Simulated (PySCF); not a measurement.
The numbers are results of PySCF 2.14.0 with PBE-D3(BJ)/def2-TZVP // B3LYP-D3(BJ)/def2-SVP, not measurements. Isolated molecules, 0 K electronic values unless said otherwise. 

Reference species (SMILES): `c1cccnc1` (neutral, multiplicity 1).

| Item | Value |
|---|---|
| HOMO | -5.84 eV |
| HOMO–LUMO gap | 4.04 eV |
| dipole moment | 2.16 D |

After one change: the HOMO falls by 0.23 eV; the HOMO–LUMO gap goes up by 2.22 eV; the dipole moment drops by 0.41 D.

**Question.** Which change was made? The new species is one of these.
A) `N`
B) `CC#N`
C) `COC`
D) `O`

**Answer.** A, `N`
